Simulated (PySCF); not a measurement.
Molecule: `C1CC2(C1)CC2`, C6H10.

Structure with atom numbers: `[CH2:1]1[CH2:2][C:3]2([CH2:4]1)[CH2:5][CH2:6]2`. Each H is labelled by its parent atom.

Geometry PBE0-D3(BJ)/def2-SVP throughout; GIAO in PySCF 2.14.0 with density-fitted response routines, gas phase, one conformer, non-relativistic; equivalent atoms averaged; functional PBE0.

For orientation, cc-pVTZ gives these shifts δ (against TMS at the same level): C2/C4 32.7, C1 18.7, C3 20.8, C5/C6 14.6, H(C1) 2.01, H(C2)/H(C4) 2.02, H(C5)/H(C6) 0.38 ppm.

A run gave: C2/C4 32.1, C1 19.7, C3 22.6, C5/C6 15.0, H(C1) 1.88, H(C2)/H(C4) 1.93, H(C5)/H(C6) 0.30 ppm (shifts δ (against TMS at the same level)).

Which basis set was used in that run?
A. def2-SVP
B. 6-31G
C. pcSseg-0
D. cc-pVDZ

## Answers

D. C3 tells them apart best: cc-pVDZ gives 22.6, 6-31G gives 20.3, def2-SVP gives 17.6, pcSseg-0 gives 16.9 ppm.

Timing: 5 timed runs behind this (inputs of 16 atoms) needed 5.5 to 53 s of wall time each (median 10 s), on one thread of Arm Neoverse V2 (where recorded). Some hosts were shared with other jobs, which can slow a run.
